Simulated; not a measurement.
# 1T (CdI2-type) SnS2: smallest direct gap on the k points sampled by level of theory

No measured value is used here.

```json
[
 {"level (code)": "LDA+SOC", "value (eV)": "1.70"},
 {"level (code)": "PBEsol+SOC", "value (eV)": "1.84"},
 {"level (code)": "B3LYP (VWN-RPA form)", "value (eV)": "3.08"},
 {"level (code)": "HSE06+SOC", "value (eV)": "2.74"},
 {"level (code)": "G0W0@HSE06", "value (eV)": "3.17"}
]
```

At these levels the smallest gap is indirect and lower: LDA+SOC 1.19, PBEsol+SOC 1.28, B3LYP (VWN-RPA form) 2.59, HSE06+SOC 2.25, G0W0@HSE06 2.67 eV. Computed values are for a static lattice. Levels without +SOC have no spin–orbit coupling; where heavier elements are present it shifts gaps, mostly down, and can invert bands.  G0W0@HSE06: filled d or f shells below the valence bands can shift G0W0 gaps through exchange with them, which wasn't tested here. G0W0@HSE06: GW on a hybrid start was not checked against another program. Values are at the measured cell (atoms relaxed with PBEsol). Cutoffs and k meshes differ between the levels. The program's density-functional and Hartree–Fock values are scalar-relativistic unless marked +SOC, with PAW data made under PBE.

The program is a first-principles code.
